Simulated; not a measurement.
## C3H3F, SMILES C#CCF: vertical energies of changing the electron count, step by step

With the Python package of the program (0.2.0).

Interactive session:
```pycon
>>> import dft as az
>>> def energy_of(molecule, charge=0, unpaired=0):
...     calc = molecule.calculation().basis(gaussian='def2-SVPD').functional('b3lyp', dispersion='d4')
...     if charge:
...         calc = calc.charge(charge)
...     if unpaired:
...         calc = calc.spin('collinear', total=unpaired)
...     report = calc.run().report
...     if report['published_state_doubts']:
...         print('  doubts:', report['published_state_doubts'])
...     return report['free_energy_ev']
...
>>> GEOMETRY = '''
... C    -1.04590    0.86770   -0.95550
... C    -0.31780    0.29250   -0.29500
... C     0.60210   -0.45580    0.51160
... F     0.17270   -1.66710    0.79160
... H    -1.78990    1.44650   -1.58210
... H     1.58260   -0.59720    0.00250
... H     0.85740    0.04540    1.48130
... '''
>>> geometry = az.Crystal.molecule()
>>> for line in GEOMETRY.strip().splitlines():
...     symbol, *xyz = line.split()
...     geometry = geometry.atom(symbol, [float(v) for v in xyz])
...
>>> # total-energy differences at one geometry
>>> parent = energy_of(geometry, 0, 0)
>>> cation = energy_of(geometry, 1, 1)
>>> print(f'E(N)   = {parent:.5f} eV')
E(N)   = -5870.01074 eV
>>> print(f'E(N-1) = {cation:.5f} eV  (1 unpaired)')
E(N-1) = -5859.15587 eV  (1 unpaired)
>>> print(f'vertical ionisation energy {cation - parent:.3f} eV')
vertical ionisation energy 10.855 eV
>>> anion = energy_of(geometry, -1, 1)
>>> print(f'E(N+1) = {anion:.5f} eV  (1 unpaired)')
E(N+1) = -5868.36093 eV  (1 unpaired)
>>> print(f'vertical electron affinity {parent - anion:.3f} eV' + ('' if anion < parent else ' (unbound in this basis)'))
vertical electron affinity -1.650 eV (unbound in this basis)
>>> print(f'fundamental gap IP - EA = {cation + anion - 2 * parent:.3f} eV')
fundamental gap IP - EA = 12.505 eV
```

At this unrelaxed geometry removing an electron costs 10.85 eV and an added one is unbound in this basis (by 1.65 eV).

Caveats:
- Total energies depend on the basis set; only differences at equal settings carry meaning.
- The geometry is a force-field or estimated start, not a minimum of this method, and the basis set is short of its limit. All parts are taken at fixed geometry, without zero-point energy. At an unrelaxed start these energies can be a whole eV from those at the minimum, and a small affinity can change sign.
- b3lyp holds the VWN-RPA fit, as in Gaussian; the form of ORCA and Turbomole is b3lyp5.
- A negative electron affinity means that the anion is unbound here; its size hangs on the basis and tends to about zero as the basis grows, and so does its part in any gap built on it.
- Run time: 22 s on 1 thread of Arm Neoverse V2 (shared host), peak memory 0.32 GiB.
